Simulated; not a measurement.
# Reading a saddle point

A first-order saddle point of CH$_{7}$ClSi, singlet, PBE0-D4/def2-TZVP, with one imaginary mode of 1327i cm⁻¹:

Si1  (-0.470, 0.733, -0.267)
C2  (0.766, -0.717, 0.652)
H3  (-1.270, 0.805, 0.970)
H4  (0.731, 1.510, -0.619)
Cl5  (-1.849, 1.751, -1.544)
H6  (-0.164, -0.809, -0.579)
H7  (-0.797, -0.576, -1.284)
H8  (1.152, -0.052, 1.430)
H9  (1.626, -1.088, 0.086)
H10  (0.275, -1.557, 1.156)
(Å)

Program: an electronic-structure code. Basis: def2-TZVPP and def2-QZVPP. Cores are frozen in the correlated methods. Extrapolation: Hartree–Fock as exp(−7.88 √X), correlation as X^−2.97.

Task: Which contacts change along the imaginary mode, and what lies on either side? (Judge from chemistry; the calculation decides.)

Result: The calculation gives: The step is CH₅ClSi ([CH3][SiH2][Cl]) + H₂ → SiH₃Cl ([SiH3][Cl]) + CH₄, with the molecules in contact on both sides. Shortening one way: Si1–H7, C2–H6; lengthening the same way: Si1–C2, H6–H7.
```json
{"pair": "Si1–H7", "one side (Å)": "4.02", "saddle (Å)": "1.69", "other side (Å)": "1.48"}
{"pair": "C2–H6", "one side (Å)": "3.82", "saddle (Å)": "1.55", "other side (Å)": "1.09"}
{"pair": "Si1–C2", "one side (Å)": "1.86", "saddle (Å)": "2.12", "other side (Å)": "3.69"}
{"pair": "H6–H7", "one side (Å)": "0.75", "saddle (Å)": "0.97", "other side (Å)": "2.91"}
```

Task: Which side is lower, and how far does the saddle lie above each? (Judge from chemistry; the value comes from the calculation.)

Result: The calculation gives: The side with Si1–H7, C2–H6 short is lower by 0.204 eV; the saddle lies 3.252 eV above it and 3.048 eV above the other (CCSD(T) at an estimated basis limit (MP2 extrapolated from triple and quadruple zeta, plus CCSD(T) − MP2 in triple zeta); electronic energies).

No T1 diagnostic of these runs exceeds 0.010.

Labels in which every atom is bracketed show which atoms are joined, not bond orders.

For scale, one of the runs: CCSD(T)/def2-TZVPP, 213 basis functions, launched by `dft run in.yaml --threads 4 --pin off --events-out ev --progress --plain --max-ram 9574MiB`. The run took 58 s on 4 CPU threads of an Intel Xeon (shared host), with 2.9 GiB of host memory at its peak.
